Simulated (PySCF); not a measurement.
# Unknown compound

An unknown has the formula C5H6O. Its calculated NMR data are:

¹H NMR (500 MHz, computed): δ 7.42 (dd, J = 2.2, 1.5 Hz, 1H), 7.27 (quint, J = 1.5 Hz, 1H), 6.35 (d, J = 2.2 Hz, 1H), 2.14 (d, J = 1.5 Hz, 3H).

¹³C{¹H} NMR (computed): δ 139.4 (CH), 136.2 (CH), 120.4 (C), 110.1 (CH), 12.6 (CH3).

Theory: B3LYP/pcJ-1 coupling constants (without the spin–dipole term), σ from GIAO-KT3/pcSseg-2, coordinates at the PBE0-D3(BJ)/def2-SVP level, in PySCF 2.14.0 with density-fitted response routines (in vacuum, relativity neglected, one computed conformer, equivalent nuclei averaged).

Scale: ¹H (31.35 ppm), ¹³C (181.31 ppm) vs TMS (reference shieldings calculated alike).

**Question.** Propose a structure and justify it.

**Answer.** 
1. Rings plus π bonds: 3 (1 ring in the answer).
2. 5 carbon signals for 5 carbons: no two carbons are equivalent.
3. Carbon types of the structure: 1 × C, 3 × CH, 1 × CH3, which accounts for all hydrogens.
4. δC 139.4, 136.2: aromatic CH next to the ring oxygen.
5. δC 120.4: substituted aromatic carbon.
6. δC 110.1: aromatic CH.
7. δC 12.6: methyl carbon on an aromatic ring; saturated and bonded to C and H only.
8. δH 7.42, 7.27: hydrogen on an aromatic CH next to the ring oxygen; it sits in the deshielding region of the aromatic ring current.
9. δH 6.35: hydrogen on an aromatic CH; the ring current deshields protons in the ring plane.
10. δH 2.14: hydrogen on a methyl carbon on an aromatic ring; benzylic-type position, deshielded by the ring.

Structure: SMILES Cc1ccoc1.

The shifts were computed for this structure.

Splittings below 1 Hz are ignored in the labels, and close J values are merged. Unscaled 3J(H,H) at this level run about 10 % above measured values. Shifts are as computed, not scaled to solution data. Of 1211 compounds with measured shifts, 218 miss one by over three times the rms of a fit or turn the order of signals round; such compounds aren't used in these exercises.

Wall-clock times with 12 atoms in the input: B3LYP/pcJ-1 indirect spin-spin coupling, 32 s; KT3/pcSseg-2 NMR shielding, 99 s. They ran on one thread (processor not recorded). This isn't a like-for-like benchmark.
